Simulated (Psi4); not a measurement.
**HF/STO-3G run of SiHF (SMILES F[SiH])**

Aim: the vertical ionisation energy of SiHF at HF/STO-3G, from 2 runs. 

The results are computed with Psi4 1.11.

## 1. The molecule

SiHF has 3 atoms, charge 0, and is taken as a singlet. SMILES: `F[SiH]`. The coordinates come from a PBE0-D4/def2-TZVP relaxation.

Bond lengths: F1–Si2 1.612 Å, Si2–H3 1.541 Å. Angles: F1–Si2–H3 96.3°.

## 2. The energy at HF/STO-3G

Contents of input.dat:

```
memory 1600 mb

molecule {
  0 1
  F     -1.090200     0.024400    -0.602300
  Si     0.186800     0.629400     0.173800
  H      0.892400    -0.718600     0.415300
  symmetry c1
}

set {
  basis STO-3G
  puream true
  scf_type pk
}

e_tot, wfn = energy("hf", return_wfn=True)
```

On the command line:

```console
psi4 input.dat output.dat -n 1
```

output.dat:

```text
[...]
  Running in c1 symmetry.
[...]
  Nuclear repulsion =   48.194575348987868
[...]
  Multiplicity = 1
[...]
  Nalpha       = 12
  Nbeta        = 12
[...]
    Number of basis functions: 15
[...]
   @RHF iter   1:  -384.13401266785189   -1.26979e+00   1.18294e-02 DIIS/ADIIS
[...]
   @RHF iter   7:  -384.16843484980490   -2.35975e-08   8.38036e-07 DIIS
[...]
    Orbital Energies [Eh]
    ---------------------
    Doubly Occupied:
       1A    -67.923716     2A    -25.819379     3A     -5.925472
       4A     -3.943145     5A     -3.942714     6A     -3.940723
       7A     -1.428388     8A     -0.598528     9A     -0.468141
      10A     -0.429625    11A     -0.401783    12A     -0.230890
[...]
  @RHF Final Energy:  -384.16843484980490
   => Energetics <=
    Nuclear Repulsion Energy =             48.1945753489878683
    One-Electron Energy =                -634.6210008580928843
    Two-Electron Energy =                 202.2579906593001056
    Total Energy =                       -384.1684348498048962
[...]
 Multipole Moments:
 ------------------------------------------------------------------------------------
     Multipole            Electronic (a.u.)      Nuclear  (a.u.)        Total (a.u.)
 ------------------------------------------------------------------------------------
 L = 1.  Multiply by 2.5417464519 to convert [e a0] to [Debye]
 Dipole X            :         -1.8999791            2.1060013            0.2060222
 Dipole Y            :          0.8791612           -0.6919729            0.1871882
 Dipole Z            :         -0.0000000            0.0000000           -0.0000000
 Magnitude           :                                                    0.2783606
[...]
```

Wall time 1.4 s (1 thread of Intel Xeon at 2.60GHz (Ice Lake), shared host); peak memory 0.18 GiB.

## 3. The doublet cation

Contents of input.inp:

```
memory 1600 MB

molecule geom {
  1 2
  F     -1.090200     0.024400    -0.602300
  Si     0.186800     0.629400     0.173800
  H      0.892400    -0.718600     0.415300
  symmetry c1
}

set {
  reference uhf
  puream true
  scf_type pk
  maxiter 100
}

e, wfn = energy('scf/STO-3G', return_wfn=True)
```

On the command line:

```console
psi4 input.inp input.out -n 1
```

input.out:

```text
[...]
  Running in c1 symmetry.
[...]
  Nuclear repulsion =   48.194575348987868
[...]
  Multiplicity = 2
[...]
  Nalpha       = 12
  Nbeta        = 11
[...]
    Number of basis functions: 15
[...]
   @UHF iter   1:  -383.86558206418255   -1.00136e+00   1.82372e-02 ADIIS/DIIS
[...]
   @UHF iter  12:  -383.94849082116167   -2.50856e-09   6.63405e-07 DIIS
[...]
   @S^2 Observed:                7.725565500E-01
[...]
    Orbital Energies [Eh]
    ---------------------
    Alpha Occupied:
       1A    -68.409251     2A    -26.230982     3A     -6.387708
       4A     -4.414692     5A     -4.404844     6A     -4.402807
       7A     -1.778594     8A     -0.960729     9A     -0.833227
      10A     -0.766806    11A     -0.758907    12A     -0.652345
    Alpha Virtual:
      13A     -0.135950    14A      0.105711    15A      0.206894
    Beta Occupied:
       1A    -68.403318     2A    -26.227285     3A     -6.376547
[...]
  @UHF Final Energy:  -383.94849082116167
   => Energetics <=
    Nuclear Repulsion Energy =             48.1945753489878683
    One-Electron Energy =                -625.1912574636806994
    Two-Electron Energy =                 193.0481912935311470
    Total Energy =                       -383.9484908211616698
  UHF NO Occupations:
  HONO-2 :   10  A 1.9974161
  HONO-1 :   11  A 1.9915796
  HONO-0 :   12  A 1.0000000
  LUNO+0 :   13  A 0.0084204
  LUNO+1 :   14  A 0.0025839
[...]
 Multipole Moments:
 ------------------------------------------------------------------------------------
     Multipole            Electronic (a.u.)      Nuclear  (a.u.)        Total (a.u.)
 ------------------------------------------------------------------------------------
 L = 1.  Multiply by 2.5417464519 to convert [e a0] to [Debye]
 Dipole X            :         -0.7576745            2.1060013            1.3483269
 Dipole Y            :          1.2822346           -0.6919729            0.5902617
 Dipole Z            :         -0.0000000            0.0000000           -0.0000000
 Magnitude           :                                                    1.4718676
[...]
```

Run time: 1.4 s. Hardware: 1 thread of Intel Xeon at 2.60GHz (Ice Lake), shared host; peak memory 0.18 GiB.

## 4. Results

Level: HF/STO-3G.

| quantity | value |
| --- | --- |
| singlet SiHF: total energy | -384.16843 Eh |
| singlet SiHF: dipole moment | 0.71 D |
| singlet SiHF: HOMO energy | -6.28 eV |
| singlet SiHF: LUMO energy | 6.34 eV |
| singlet SiHF: HOMO–LUMO gap | 12.63 eV |
| doublet cation: total energy | -383.94849 Eh |
| doublet cation: HOMO energy (highest over α and β) | -17.75 eV |
| doublet cation: LUMO energy (lowest over α and β) | -5.67 eV |
| doublet cation: ⟨S²⟩ | 0.773 |
| vertical ionisation energy (to the doublet cation) | 5.985 eV |

**Reading.** Removing an electron at fixed nuclei costs 5.98 eV (577 kJ/mol). The negative HOMO energy of the first species, 6.28 eV, lies 0.30 eV above that difference. In a minimal basis such a difference can be off by several eV, whatever the method.
